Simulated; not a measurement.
Job for the program: R-r2SCAN/def2-TZVPPD on C2H6 (SMILES CC) with ghost functions. Files ending in .json are basis or fitting sets from the Basis Set Exchange.

Input:
```yaml
crystal:
  periodic: [false, false, false]
  atoms:
    - {symbol: C, position_ang: [-0.80906645, -0.17919844, 3.83882082]}
    - {symbol: C, position_ang: [0.67632429, 0.13400092, 3.68330934]}
    - {symbol: H, position_ang: [-1.34289088, 0.65141688, 4.30478583]}
    - {symbol: H, position_ang: [-0.96478632, -1.06239668, 4.46146823]}
    - {symbol: H, position_ang: [-1.27957155, -0.37341742, 2.87284691]}
    - {symbol: H, position_ang: [0.83476673, 1.01963685, 3.06499179]}
    - {symbol: H, position_ang: [1.21041784, -0.69472907, 3.21391400]}
    - {symbol: H, position_ang: [1.14542931, 0.32064814, 4.65126843]}
basis:
  gaussian:
    orbitals: def2-TZVPPD.json
    ghost_atoms:
      - {symbol: C, position_ang: [-0.17962705, -0.32882657, 0.15073837]}
      - {symbol: O, position_ang: [0.61043520, 0.46425147, 0.04112421]}
hamiltonian:
  xc: {name: r2SCAN}
scf: {lower_state_search: off}
```

The log:

```
WARN dft: RAYON_NUM_THREADS=1 ignored (pool sized by the plan → 1); use --threads N
Functional definition: r2SCAN
these checks for a lower state are left out or cut short: stability, starts, cluster_reference, orbital_swaps, neighbouring_geometries, increment
integrals: 0.13 GiB planned
1040 factors; their error is unknown
mean field: 1.19 GiB planned
mean field evaluation 1: about -2162.5131 eV, gradient 6.2e1 eV
mean field evaluation 2: about -2154.9235 eV, gradient 7.9e1 eV
mean field evaluation 4: about -2171.5040 eV, gradient 1.1e0 eV
mean field evaluation 8: about -2171.4761 eV, gradient 6.3e-1 eV
mean field evaluation 16: about -2171.4766 eV, gradient 2.4e-5 eV
mean field -2171.47659453 eV, -79.8002929694 hartree, gradient 6.6e-6 eV, S^2 0.000000; 0 other end points of the search recorded, 0 dependent functions left out
reference -2171.47660562 eV, -79.8002933767 hartree; 9, 9 occupied and 244, 244 virtual orbitals, 1040 factors
Total energy: -2171.47660562 eV, -79.8002933767 hartree
Checks for a lower state left out: stability, starts, cluster_reference, orbital_swaps, neighbouring_geometries, increment
```

The calculation finished and met its thresholds.

Cost: around 4 core-seconds (rough).
